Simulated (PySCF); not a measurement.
# AlH3F− (SMILES [H][Al-]([H])([H])[F]) at CCSDT(Q)/STO-3G

What is the energy change on altering one bond length of AlH3F− at CCSDT(Q)/STO-3G? 

The results are computed with PySCF 2.14.0.

13 further runs of the same task are left out: 1 that didn't finish, 12 set aside as unsound or not needed.

## Step 1: Starting point

The species is AlH3F− (5 atoms), meant as a singlet with charge -1. SMILES: `[H][Al-]([H])([H])[F]`. Geometry: a GFN2-xTB relaxation, a rough one for these elements and not checked as a minimum.

Bond lengths: Al1–F2 1.696 Å, Al1–H3 1.614 Å, Al1–H4 1.615 Å, Al1–H5 1.614 Å. Angles: F2–Al1–H3 108.1°, F2–Al1–H4 108.2°, F2–Al1–H5 108.2°, H3–Al1–H4 110.7°, H3–Al1–H5 110.8°, H4–Al1–H5 110.8°.

## Step 2: A single-point energy at CCSDT(Q)/STO-3G

Input file run.py:

```python
from pyscf import gto, cc

mol = gto.M(
    atom='''
Al      -0.000570       0.000210      -0.037540
F        0.011440      -0.019350       1.657940
H        1.529880       0.011490      -0.550320
H       -0.774560       1.332620      -0.519830
H       -0.766190      -1.324970      -0.550240
''',
    verbose=3,
    basis='sto-3g',
    max_memory=1860,
    charge=-1,
)

mf = mol.RHF()
mf.conv_tol = 1e-10
mf.kernel()
if not mf.converged:
    mf = mf.newton().run(mf.mo_coeff, mf.mo_occ)

mycc = cc.CCSDT(mf, frozen=6)
mycc.kernel()
e_bracket, e_q = mycc.ccsdt_q()
e_final = mycc.e_tot + e_q
print('Final energy', e_final)
```

Started as:

```console
$ OMP_NUM_THREADS=1 python run.py
```

What it wrote:

```text
converged SCF energy = -338.664556159358
_make_eris_incore_RCCSDT

WARN: A large `blksize` is being used, which may cause large memory consumption
      for storing contraction intermediates. If memory is sufficient, consider using
      `pyscf.cc.rccsdt_highm.RCCSDT` instead.

RCCSDT converged
E(RCCSDT) = -338.7284220890121   E_corr = -0.06386592965413035
E_corr(same-spin) = -0.00330237933524459
E_corr(oppo-spin) = -0.0605635503188858
_make_eris_incore_RCCSDT
Final energy -338.72842531624167
```

It took 1.1 s on 1 thread of Arm Neoverse V2, shared host; peak memory 0.12 GiB.

## Step 3: The distorted shape

Input file job.py:

```python
from pyscf import gto, cc

mol = gto.Mole()
mol.atom = '''
Al       1.392602      -2.398111       0.830576
F        1.404612      -2.417671       2.526056
H        2.923052      -2.386831       0.317796
H       -0.774560       1.332620      -0.519830
H        0.626982      -3.723291       0.317876
'''
mol.verbose = 3
mol.basis = 'sto-3g'
mol.charge = -1
mol.max_memory = 1860
mol.build()

mf = mol.RHF()
mf.conv_tol = 1e-10
mf.kernel()
if not mf.converged:
    mf = mf.newton().run(mf.mo_coeff, mf.mo_occ)

mycc = cc.CCSDT(mf, frozen=6)
mycc.kernel()
e_bracket, e_q = mycc.ccsdt_q()
energy = mycc.e_tot + e_q
print('E = %.10f Eh' % energy)
```

Started as:

```console
$ OMP_NUM_THREADS=1 python job.py
```

What it wrote:

```text
converged SCF energy = -338.367310682954
_make_eris_incore_RCCSDT

WARN: A large `blksize` is being used, which may cause large memory consumption
      for storing contraction intermediates. If memory is sufficient, consider using
      `pyscf.cc.rccsdt_highm.RCCSDT` instead.

RCCSDT converged
E(RCCSDT) = -338.4334944259988   E_corr = -0.06618374304526624
E_corr(same-spin) = -0.00748397468946078
E_corr(oppo-spin) = -0.0586997683558055
_make_eris_incore_RCCSDT
E = -338.4338055185 Eh
```

Run time: 1.4 s. Hardware: 1 thread of Arm Neoverse V2, shared host; peak memory 0.12 GiB.

## Step 4: Results

Level: CCSDT(Q)/STO-3G, 6 core orbitals frozen.

```
                                                              quantity          value
                                             first shape: total energy  -338.72843 Eh
                      first shape: HOMO energy (Hartree–Fock orbitals)       -0.99 eV
                      first shape: LUMO energy (Hartree–Fock orbitals)       22.08 eV
    first shape: HOMO–LUMO gap (to an unbound level, set by the basis)       23.07 eV
              first shape: correlation energy (6 core orbitals frozen)      -63.9 mEh
                                            first shape: T1 diagnostic          0.008
                                         distorted shape: total energy  -338.43381 Eh
                  distorted shape: HOMO energy (Hartree–Fock orbitals)        6.21 eV
                  distorted shape: LUMO energy (Hartree–Fock orbitals)        9.96 eV
distorted shape: HOMO–LUMO gap (to an unbound level, set by the basis)        3.75 eV
          distorted shape: correlation energy (6 core orbitals frozen)      -66.5 mEh
                                        distorted shape: T1 diagnostic          0.097
    energy change with the Al1–H4 bond stretched from 1.615 to 4.521 Å       8.017 eV
```

**Reading.** With the Al1–H4 bond stretched from 1.615 to 4.521 Å the energy rises by 8.02 eV (774 kJ/mol). The first shape isn't relaxed at this level, so the change isn't measured from a minimum. The minimal basis adds a large error of its own. The T1 diagnostic (distorted shape) of 0.097 is above the customary mark for such species, so a single reference may not serve. Mulliken charges (distorted shape) of the mean-field density run from -0.83 on H4 to +0.87 on Al1. The HOMO (distorted shape) lies at positive energy, 6.21 eV: the electron is unbound at this level or held by a compact basis; values depend on the basis.
